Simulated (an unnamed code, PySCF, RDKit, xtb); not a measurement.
# Si2NH2: a search for the lowest isomer

Given the formula Si2NH2 (odd number of electrons) and nothing else, which arrangement of the atoms is the most stable in the gas at 200 K, and what are its properties?

The funnel: GFN2-xTB relaxations, single points with a density functional, relaxations at r2SCAN-D4/def2-SVP, harmonic vibrations, and a last energy at a higher level. All values are calculated.

8 further runs of the same task are left out: 8 set aside as unsound or not needed.

### 1 Candidates

All bonding patterns within simple valence rules are listed by program: one Lewis structure each, at most two rings and one unusual centre or charged pair. O–O, O–halogen and N–halogen bonds and N–N–N chains are not drawn. That gives 11 candidates.

```csv
label,SMILES,spin
c067,[SiH]N=[SiH],doublet
c137,[NH2+]1[Si]=[Si-]1,doublet
c160,N[Si]#[Si],doublet
c197,N#[Si][SiH2],doublet
c210,[N]=[SiH][SiH],doublet
c253,[NH][SiH]=[Si],doublet
c450,N1[Si]=[SiH]1,doublet
c498,N=[Si]=[SiH],doublet
c607,N1=[SiH][SiH]1,doublet
c694,N1=[Si][SiH2]1,doublet
c801,[Si]=N[SiH2],doublet
```

Candidates are built by distance geometry, with a force field where one applies, in up to four conformers (letters a to d). 10 starts with atoms placed at random are added, to find patterns that the rules miss.

### 2 Search with GFN2-xTB

All 32 starts are relaxed the same way. One of them, c367 (atoms placed at random), in full:

The input, start.xyz:

```xyz
5
c367
N      1.744470     0.340150     0.597260
Si    -0.193340     0.071260     1.359790
Si    -0.492130    -0.000520    -1.120970
H      0.286140     0.918470    -1.317500
H      0.049610    -0.252550     0.121380
```

Run with:

```sh
xtb start.xyz --gfn 2 --opt --uhf 1
```

Output, shortened:

```text
* xtb version 6.7.1
[...]
          :  # basis functions                  26          :
[...]
          :  # electrons                        15          :
[...]
          :  Hamiltonian                  GFN2-xTB          :
[...]
          :  net charge                          0          :
          :  unpaired electrons                  1          :
[...]
   *** convergence criteria satisfied after 21 iterations ***
[...]
   *** GEOMETRY OPTIMIZATION CONVERGED AFTER 24 ITERATIONS ***
[...]
   *** convergence criteria satisfied after 3 iterations ***
[...]
         ::                     SUMMARY                     ::
         :::::::::::::::::::::::::::::::::::::::::::::::::::::
         :: total energy              -7.212680728919 Eh    ::
         :: gradient norm              0.002162178621 Eh/a0 ::
         :: HOMO-LUMO gap              1.487009008107 eV    ::
         ::.................................................::
         :: SCC energy                -7.281345527618 Eh    ::
         :: -> isotropic ES            0.021693350372 Eh    ::
         :: -> anisotropic ES          0.013776494456 Eh    ::
         :: -> anisotropic XC         -0.028121916837 Eh    ::
         :: -> dispersion             -0.003561902866 Eh    ::
         :: repulsion energy           0.068664798699 Eh    ::
         :: add. restraining           0.000000000000 Eh    ::
         :: total charge               0.000000000013 e     ::
         :::::::::::::::::::::::::::::::::::::::::::::::::::::
[...]
         8        1.0000           -0.3109747              -8.4621 (HOMO)
         9                         -0.2563281              -6.9750 (LUMO)
[...]
     #   Z          covCN         q      C6AA      α(0)
     1   7 N        0.822    -0.402    31.002     8.105
     2  14 Si       0.827     0.323   228.047    32.817
     3  14 Si       1.831     0.313   188.294    29.161
     4   1 H        0.914    -0.114     6.065     3.852
     5   1 H        0.912    -0.120     6.330     3.935
[...]
     #   Z sym  total        # sym  WBO       # sym  WBO       # sym  WBO
 ---------------------------------------------------------------------------
     1   7 N    2.913 --     2 Si   2.805
     2  14 Si   2.970 --     1 N    2.805     3 Si   0.140
     3  14 Si   2.077 --     4 H    0.929     5 H    0.921     2 Si   0.140
     4   1 H    0.987 --     3 Si   0.929
     5   1 H    0.985 --     3 Si   0.921
 ---------------------------------------------------------------------------
[...]
molecular dipole:
                 x           y           z       tot (Debye)
 q only:       -1.387      -0.048      -0.806
   full:       -2.133       0.202      -0.338       5.513
molecular quadrupole (traceless):
[...]
          | TOTAL ENERGY               -7.212680728919 Eh   |
          | GRADIENT NORM               0.002162178621 Eh/α |
          | HOMO-LUMO GAP               1.487009008107 eV   |
           -------------------------------------------------
[...]
```

### 3 What the search left

32 of the 32 relaxations converged; 18 ended on a minimum already found. 14 distinct structures remain:

```csv
label,start,SMILES after,spin,energy (kcal/mol),note
c671,random and drawn,[Si]=N[SiH2],doublet,0.0,
c498a,drawn and random,N=[Si]=[SiH],doublet,19.5,
c197a,drawn,N#[Si][SiH2],doublet,22.0,
c067a,drawn,[SiH]N=[SiH],doublet,22.5,
c607b,drawn,[SiH]N=[SiH],doublet,23.6,
c101,random and drawn,[NH]1[Si][SiH]1 ‡,doublet,25.7,
c253b,drawn,[NH][SiH]=[Si],doublet,27.8,
c135,random,N1[Si]=[SiH]1,doublet,27.8,
c305,random,[Si]N[SiH],doublet,34.8,
c160a,drawn and random,[NH2][Si][Si] ‡,doublet,41.4,
c160b,drawn and random,N[Si]#[Si],doublet,42.6,
c137a,drawn,[NH2]1[Si][Si]1 ‡,doublet,44.2,
c210b,drawn and random,[N]=[SiH][SiH],doublet,47.8,
c367,random,[N][Si].[SiH2] ‡,doublet,79.9,fell apart
```

‡ marks the bonded skeleton alone, with all bonds drawn single: no Lewis structure was assigned that passes a check against the bond lengths.

GFN2-xTB has no spin polarisation, so it can't rank spin states and is rough for open shells.

### 4 Screening with a density functional

A choice of the minima (the low ones first, few conformers of a pattern, up to a cap) and the lowest that fell apart get a single point at r2SCAN-D4/def2-SVP on the tight-binding geometry, and one at HF/STO-3G for comparison. The first, c671:

The input, input.yaml:

```yaml
crystal:
  periodic: [false, false, false]
  atoms:
    - {symbol: "N", position_ang: [-1.055188, 0.264329, 0.371767]}
    - {symbol: Si, position_ang: [-2.404695, 0.934141, -0.300978]}
    - {symbol: Si, position_ang: [0.284492, -0.398227, 1.043815]}
    - {symbol: H, position_ang: [1.306670, -1.029182, 0.227737]}
    - {symbol: H, position_ang: [0.496551, -0.380611, 2.480629]}
basis:
  gaussian: {orbitals: def2-SVP}
hamiltonian: {xc: r2scan, dispersion: d4}
scf: {lower_state_search: "off"}
output: {orbitals: {seedname: orbitals}}
magnetization: {spin_polarized: true, initial_magnetization: 1}
```

Run with:

```sh
dft run input.yaml --threads 1 --pin off --max-ram 2610MiB --events-out events.jsonl --progress --plain --runs-dir runs
```

Output, shortened:

```text
Warning: RAYON_NUM_THREADS=1 ignored (pool sized by the plan → 1); use --threads N
Functional definition: r2SCAN
  name "r2SCAN"
[...]
680 factors; their error is unknown
[...]
mean field -17267.76717965 eV, -634.5787393392 hartree, gradient 3.5e-6 eV, S^2 0.778990; 0 other end points of the search recorded, 0 dependent functions left out
reference -17267.76718996 eV, -634.5787397182 hartree; 19, 18 occupied and 41, 42 virtual orbitals, 680 factors
Total energy: -17267.79536682 eV, -634.5797751986 hartree
Checks for a lower state left out: stability, starts, cluster_reference, orbital_swaps, neighbouring_geometries, increment
```

It took 4.5 s on 1 thread of Intel Xeon at 2.50GHz (Skylake/Cascade Lake), shared host.

Relative energies in kcal/mol, each column from its lowest structure that stays in one piece:

```csv
label,SMILES,spin,GFN2-xTB,HF/STO-3G,r2SCAN-D4/def2-SVP
c671,[Si]=N[SiH2],doublet,0.0,1.8,0.0
c101,[NH]1[Si][SiH]1 ‡,doublet,25.7,12.4,10.0
c305,[Si]N[SiH],doublet,34.8,0.0,18.5
c135,N1[Si]=[SiH]1,doublet,27.8,31.6,22.8
c607b,[SiH]N=[SiH],doublet,23.6,16.9,27.5
c067a,[SiH]N=[SiH],doublet,22.5,9.7,29.2
c498a,N=[Si]=[SiH],doublet,19.5,65.5,33.7
c253b,[NH][SiH]=[Si],doublet,27.8,48.0,45.0
c197a,N#[Si][SiH2],doublet,22.0,44.3,67.1
c367,[N][Si].[SiH2] ‡,doublet,79.9,84.6,109.7
```

‡ marks the bonded skeleton alone, with all bonds drawn single: no Lewis structure was assigned that passes a check against the bond lengths.

### 5 Relaxing the best candidates

3 candidates are relaxed at r2SCAN-D4/def2-SVP (chosen among the lowest in one piece). The first, c671:

The input, input.yaml:

```yaml
crystal:
  periodic: [false, false, false]
  atoms:
    - {symbol: N, position_ang: [-1.055188, 0.264329, 0.371767]}
    - {symbol: Si, position_ang: [-2.404695, 0.934141, -0.300978]}
    - {symbol: Si, position_ang: [0.284492, -0.398227, 1.043815]}
    - {symbol: H, position_ang: [1.306670, -1.029182, 0.227737]}
    - {symbol: H, position_ang: [0.496551, -0.380611, 2.480629]}
basis:
  gaussian:
    orbitals: def2-SVP
magnetization:
  spin_polarized: true
  initial_magnetization: 1
hamiltonian:
  xc: {name: r2SCAN}
  dispersion: d4
relax:
  f_tol: 0.003
```

Run with:

```sh
dft run input.yaml --threads 1 --pin off --max-ram 2610MiB --events-out events.jsonl --progress --plain --runs-dir runs
```

Output, shortened:

```text
Warning: RAYON_NUM_THREADS=1 ignored (pool sized by the plan → 1); use --threads N
[...]
[... 2 set-up lines as earlier in the session ...]
[...]
680 factors; their error is unknown
[...]
mean field -17267.76717965 eV, -634.5787393392 hartree, gradient 7.2e-5 eV, S^2 0.778990; 1 other end points of the search recorded, 0 dependent functions left out
[...]
reference -17267.76718996 eV, -634.5787397182 hartree; 19, 18 occupied and 41, 42 virtual orbitals, 680 factors
relax step   1: F+E_penalty+E_count = -17267.79535651 eV  Δ(F+E_penalty+E_count) = +0.000e0 eV  max|allowed force component| = 1.902e0 eV/Å  Δτ_max = 0.0000 Å  (57 SCF iters, accepted)
[...]
relax step   4: F+E_penalty+E_count = -17267.87133145 eV  Δ(F+E_penalty+E_count) = -1.250e-2 eV  max|allowed force component| = 2.506e-1 eV/Å  Δτ_max = 0.0595 Å  (38 SCF iters, accepted)
[...]
relax step  12: F+E_penalty+E_count = -17268.02911310 eV  Δ(F+E_penalty+E_count) = -7.963e-6 eV  max|allowed force component| = 9.238e-4 eV/Å  Δτ_max = 0.0008 Å  (26 SCF iters, accepted)
680 factors; their error is unknown
mean field -17268.00083421 eV, -634.5873259859 hartree, gradient 3.4e-5 eV, S^2 0.761881; 1 other end points of the search recorded, 0 dependent functions left out
[...]
reference -17268.00084473 eV, -634.5873263724 hartree; 19, 18 occupied and 41, 42 virtual orbitals, 680 factors
Total energy: -17268.02912361 eV, -634.5883656022 hartree
Atom 0 at    -1.038939     0.307180     0.367062 Å, force    -0.000068    -0.000285     0.000112 eV/Å
Atom 1 at    -2.401691     0.826168    -0.270828 Å, force     0.000028     0.000035    -0.000008 eV/Å
Atom 2 at     0.477309    -0.104548     1.029169 Å, force     0.000235     0.000924    -0.000330 eV/Å
Atom 3 at     1.197719    -1.141666     0.227287 Å, force    -0.000205    -0.000221     0.000438 eV/Å
Atom 4 at     0.393432    -0.496684     2.470279 Å, force     0.000009    -0.000452    -0.000212 eV/Å
Dipole moment:    -0.101639     0.058678    -0.053311 e Å
```

Run time: 87 s. Hardware: 1 thread of Intel Xeon at 2.50GHz (Skylake/Cascade Lake), shared host.

Energy change by step (eV): 0.0000, -0.0458, -0.0635, -0.0760, -0.1873, -0.2285, -0.2324, -0.2328, -0.2332, -0.2337, -0.2337, -0.2338.

After the run. Bond lengths: N1–Si2 1.592 Å, N1–Si3 1.705 Å, Si3–H4 1.496 Å, Si3–H5 1.496 Å. Angles: Si2–N1–Si3 174.7°, N1–Si3–H4 112.8°, N1–Si3–H5 112.8°, H4–Si3–H5 111.2°.

### 6 After refinement

```csv
label,spin,r2SCAN-D4/def2-SVP (kcal/mol),"r2SCAN-D4/def2-SVP, relaxed (kcal/mol)",time,note
c671,doublet,0.0,0.0,87 s,
c101,doublet,10.0,12.6,63 s,
c305,doublet,18.5,14.0,2.5 min,H-bridged
```

c671: Bond lengths: N1–Si2 1.592 Å, N1–Si3 1.705 Å, Si3–H4 1.496 Å, Si3–H5 1.496 Å. Angles: Si2–N1–Si3 174.7°, N1–Si3–H4 112.8°, N1–Si3–H5 112.8°, H4–Si3–H5 111.2°.

c101: Bond lengths: N1–Si2 1.723 Å, N1–Si3 1.796 Å, Si2–Si3 2.370 Å, N1–H4 1.020 Å, Si3–H5 1.521 Å. Angles: N1–Si2–Si3 49.0°, Si2–N1–Si3 84.7°, N1–Si3–Si2 46.4°, Si2–N1–H4 136.0°, Si3–N1–H4 139.0°, N1–Si3–H5 106.4°, Si2–Si3–H5 123.2°.

c305: Bond lengths: N1–Si2 1.755 Å, N1–Si3 1.755 Å, N1–H5 1.018 Å. Angles: Si2–N1–Si3 101.9°, Si2–N1–H5 129.0°, Si3–N1–H5 129.0°. A long bond or contact: Si3–H4 1.754 Å. H4 bridges Si3 and Si2 (1.754 and 1.754 Å).

### 7 Harmonic analysis of the finalists

The lowest few in one piece go on as finalists. Harmonic vibrations at r2SCAN-D4/def2-SVP test each finalist and give the zero-point energy and the thermal terms. The first, c671:

The input, input.yaml:

```yaml
crystal:
  periodic: [false, false, false]
  atoms:
    - symbol: N
      position_ang: [-1.038939, 0.307180, 0.367062]
    - symbol: Si
      position_ang: [-2.401691, 0.826168, -0.270828]
    - symbol: Si
      position_ang: [0.477309, -0.104548, 1.029169]
    - symbol: H
      position_ang: [1.197719, -1.141666, 0.227287]
    - symbol: H
      position_ang: [0.393432, -0.496684, 2.470279]
basis:
  gaussian: {orbitals: def2-SVP}
magnetization: {spin_polarized: true, initial_magnetization: 1}
hamiltonian: {xc: {name: r2SCAN}, dispersion: d4}
scf: {lower_state_search: "off"}
phonons: {}
```

Run with:

```sh
dft run input.yaml --threads 1 --pin off --max-ram 2610MiB --events-out events.jsonl --progress --plain --runs-dir runs
```

Output, shortened:

```text
Warning: RAYON_NUM_THREADS=1 ignored (pool sized by the plan → 1); use --threads N
[... 2 set-up lines as earlier in the session ...]
[...]
680 factors; their error is unknown
[...]
mean field -17268.00083527 eV, -634.5873260249 hartree, gradient 8.5e-6 eV, S^2 0.761880; 0 other end points of the search recorded, 0 dependent functions left out
[...]
reference -17268.00084579 eV, -634.5873264114 hartree; 19, 18 occupied and 41, 42 virtual orbitals, 680 factors
[...]
680 factors; their error is unknown
mean field -17268.00067243 eV, -634.5873200405 hartree, gradient 1.8e-6 eV, S^2 0.762100; 0 other end points of the search recorded, 0 dependent functions left out
[...]
reference -17268.00068294 eV, -634.5873204270 hartree; 19, 18 occupied and 41, 42 virtual orbitals, 680 factors
[...]
680 factors; their error is unknown
[...]
mean field -17268.00078397 eV, -634.5873241395 hartree, gradient 3.0e-6 eV, S^2 0.761882; 0 other end points of the search recorded, 0 dependent functions left out
[...]
reference -17268.00079448 eV, -634.5873245259 hartree; 19, 18 occupied and 41, 42 virtual orbitals, 680 factors
Total energy: -17268.02912467 eV, -634.5883656413 hartree
Atom 0 at    -1.038939     0.307180     0.367062 Å, force    -0.000080    -0.000275     0.000105 eV/Å
Atom 1 at    -2.401691     0.826168    -0.270828 Å, force     0.000022     0.000037    -0.000011 eV/Å
Atom 2 at     0.477309    -0.104548     1.029169 Å, force     0.000243     0.000912    -0.000317 eV/Å
Atom 3 at     1.197719    -1.141666     0.227287 Å, force    -0.000199    -0.000223     0.000438 eV/Å
Atom 4 at     0.393432    -0.496684     2.470279 Å, force     0.000014    -0.000451    -0.000216 eV/Å
Dipole moment:    -0.101640     0.058679    -0.053311 e Å
Vibrations: 174.73 211.55 585.52 617.70 693.84 926.38 1306.24 2182.48 2208.12 cm⁻¹, zero-point energy 0.552136 eV
Checks for a lower state left out: stability, starts, cluster_reference, orbital_swaps, neighbouring_geometries, increment
```

Wall time 93 s (1 thread of Intel Xeon at 2.50GHz (Skylake/Cascade Lake), shared host).

### 8 Zero-point energy and free-energy terms

At 200 K and 1 atm, ideal gas, rigid rotor and harmonic oscillator:

```csv
label,SMILES,spin,point group,lowest mode (cm⁻¹),zero-point (kcal/mol),G − E (kcal/mol)
c671,[Si]=N[SiH2],doublet,Cs,175,12.7,2.1
c101,[NH]1[Si][SiH]1 ‡,doublet,C1,345,14.6,3.7
c305,[H]1[Si][NH][Si]1 ‡,doublet,C2v,428,14.3,4.0
```

Chiral structures get −RT ln 2 for their mirror image.

‡ marks the bonded skeleton alone, with all bonds drawn single: no Lewis structure was assigned that passes a check against the bond lengths.

### 9 Energies at the top level

Each finalist gets a single point at CCSD(T)/def2-TZVP.

c671, CCSD(T)/def2-TZVP:

The input, input.yaml:

```yaml
crystal:
  periodic: [false, false, false]
  atoms:
    - {symbol: N, position_ang: [-1.038939, 0.307180, 0.367062]}
    - {symbol: Si, position_ang: [-2.401691, 0.826168, -0.270828]}
    - {symbol: Si, position_ang: [0.477309, -0.104548, 1.029169]}
    - {symbol: H, position_ang: [1.197719, -1.141666, 0.227287]}
    - {symbol: H, position_ang: [0.393432, -0.496684, 2.470279]}
basis:
  gaussian:
    orbitals: def2-TZVP
magnetization:
  spin_polarized: true
  initial_magnetization: 1
correlation:
  method: ccsd_t
  frozen_orbitals: {H: 0, "N": 1, Si: 5}
scf:
  omitted_lower_state_checks: [cluster_reference]
```

Run with:

```sh
dft run input.yaml --threads 1 --pin off --max-ram 2610MiB --events-out events.jsonl --progress --plain --runs-dir runs
```

Output, shortened:

```text
Warning: RAYON_NUM_THREADS=1 ignored (pool sized by the plan → 1); use --threads N
Functional definition: HF
  name "HF"
[...]
735 factors; integrals over basis functions are off by at most 1.2e-3 eV
[...]
mean field -17238.20358004 eV, -633.4922970925 hartree, gradient 2.9e-6 eV, S^2 0.775933; 4 other end points of the search recorded, 0 dependent functions left out
11 core orbitals not correlated: weight in the atoms' cores, before any rotation towards them, 1.000 or more for the frozen orbitals, at most 0.000 for the correlated occupied ones
reference -17238.20358004 eV, -633.4922970925 hartree; 8, 7 occupied and 98, 99 virtual orbitals, 735 factors
second order -10.63528092 eV of doubles, -0.00000000 eV of singles
cycle   1  -10.76664198 eV  change   -1.3e-1 eV  update   1.2e-1
[...]
cycle  14  -11.33523379 eV  change    7.6e-7 eV  update   5.3e-6
perturbative correction -0.60283762 eV, -0.0221538739 hartree
Total energy: -17250.14165145 eV, -633.9310131249 hartree
Checks for a lower state left out: cluster_reference
```

Run time: 51 s. Hardware: 1 thread of Intel Xeon at 2.50GHz (Skylake/Cascade Lake), shared host; peak memory 0.9 GiB.

### 10 c101 at CCSD(T)/def2-TZVP

The input, input.yaml:

```yaml
basis:
  gaussian: {orbitals: def2-TZVP}
crystal:
  periodic: [false, false, false]
  atoms:
    - {symbol: "N", position_ang: [0.243245, -0.325426, 0.423336]}
    - {symbol: Si, position_ang: [-0.298173, -0.016649, 2.029399]}
    - {symbol: Si, position_ang: [-0.083565, 1.419981, 0.156230]}
    - {symbol: H, position_ang: [0.513624, -1.149287, -0.113519]}
    - {symbol: H, position_ang: [-1.116702, 1.498512, -0.956696]}
magnetization: {spin_polarized: true, initial_magnetization: 1}
scf: {omitted_lower_state_checks: [cluster_reference]}
correlation: {method: ccsd_t, frozen_orbitals: {H: 0, "N": 1, Si: 5}}
```

Run with:

```sh
dft run input.yaml --threads 1 --pin off --max-ram 2610MiB --events-out events.jsonl --progress --plain --runs-dir runs
```

Output, shortened:

```text
Warning: RAYON_NUM_THREADS=1 ignored (pool sized by the plan → 1); use --threads N
[... 2 set-up lines as earlier in the session ...]
[...]
737 factors; integrals over basis functions are off by at most 1.1e-3 eV
[...]
mean field -17237.31642898 eV, -633.4596948922 hartree, gradient 2.6e-6 eV, S^2 0.822907; 4 other end points of the search recorded, 0 dependent functions left out
11 core orbitals not correlated: weight in the atoms' cores, before any rotation towards them, 1.000 or more for the frozen orbitals, at most 0.000 for the correlated occupied ones
reference -17237.31642898 eV, -633.4596948922 hartree; 8, 7 occupied and 98, 99 virtual orbitals, 737 factors
second order -10.68188212 eV of doubles, -0.00000000 eV of singles
cycle   1  -11.00611491 eV  change   -3.2e-1 eV  update   1.1e-1
[...]
cycle  15  -11.55212229 eV  change    8.5e-6 eV  update   8.5e-6
perturbative correction -0.60977042 eV, -0.0224086498 hartree
Total energy: -17249.47832169 eV, -633.9066362057 hartree
Checks for a lower state left out: cluster_reference
```

Wall time 49 s (1 thread of Intel Xeon at 2.50GHz (Skylake/Cascade Lake), shared host); peak memory 0.91 GiB.

### 11 Putting it together

Energies in kcal/mol from c671; G adds the thermal terms to the CCSD(T)/def2-TZVP energy.

```csv
label,SMILES,spin,"r2SCAN-D4/def2-SVP, relaxed",HF/def2-TZVP,MP2/def2-TZVP,CCSD(T)/def2-TZVP,G,share at equilibrium,T1
c671,[Si]=N[SiH2],doublet,0.0,0.0,0.0,0.0,0.0,100.0 %,0.024
c101,[NH]1[Si][SiH]1 ‡,doublet,12.6,20.5,19.4,15.3,16.9,< 0.1 %,0.029
c305,[H]1[Si][NH][Si]1 ‡,doublet,14.0,27.8,25.6,19.8,21.7,< 0.1 %,0.067
```

‡ marks the bonded skeleton alone, with all bonds drawn single: no Lewis structure was assigned that passes a check against the bond lengths.

Lowest found: c671, `[Si]=N[SiH2]`, a doublet of point group Cs. Bond lengths: N1–Si2 1.592 Å, N1–Si3 1.705 Å, Si3–H4 1.496 Å, Si3–H5 1.496 Å. Angles: Si2–N1–Si3 174.7°, N1–Si3–H4 112.8°, N1–Si3–H5 112.8°, H4–Si3–H5 111.2°.

```xyz
5

N    -1.0389    0.3072    0.3671
Si   -2.4017    0.8262   -0.2708
Si    0.4773   -0.1045    1.0292
H     1.1977   -1.1417    0.2273
H     0.3934   -0.4967    2.4703
```

[end of part 1 of 2]
